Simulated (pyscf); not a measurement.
Routes from silylene (SiH₂) [singlet] + water (H₂O)

Candidate steps break at most two bonds and form at most two. Each was searched with GFN2-xTB (tblite) first. Optimised with ωB97X-D3(BJ)/def2-SVP in PySCF. Energies: ωB97M-D3(BJ)/def2-TZVP, kcal/mol, from the separated reactants, singlet surface; ΔG‡ with ideal gas, 1 atm, RRHO with modes under 100 cm⁻¹ raised to 100, one conformer, R ln 2 for chiral ones without a mode under 150 cm⁻¹.

```tsv
products	type	ΔE‡	ΔE	ΔG‡ 298 K	ΔG‡ 900 K	ν‡ (cm⁻¹)
HO–SiH: [singlet] + H₂	four-centre exchange	1.4	-29.6	11.0	31.5	1429i
HO–SiH₃	insertion	5.6	-75.7	14.3	33.8	1593i
O=SiH₂ + H₂	concerted two-bond exchange	52.9	-26.6	59.0	77.8	1394i
```

Row 1: On the reactant side the descent ends in an adduct with a O–Si contact, 19.8 kcal/mol under the separated species and 20.7 kcal/mol under the saddle at ωB97X-D3(BJ)/def2-TZVP. Row 2: On the reactant side the descent ends in an adduct with a O–Si contact, 19.8 kcal/mol under the separated species and 23.3 kcal/mol under the saddle at ωB97X-D3(BJ)/def2-TZVP. Row 3: On the reactant side the descent ends in an adduct with a O–Si contact, 19.8 kcal/mol under the separated species and 74.4 kcal/mol under the saddle at ωB97X-D3(BJ)/def2-TZVP. 

Plain bond fissions and candidates not yet searched are not listed, and one of them may be faster. Each barrier is that of the saddle found; lower ones may exist. One closed-shell reference is unstable to symmetry breaking; treat the single-reference values with care.
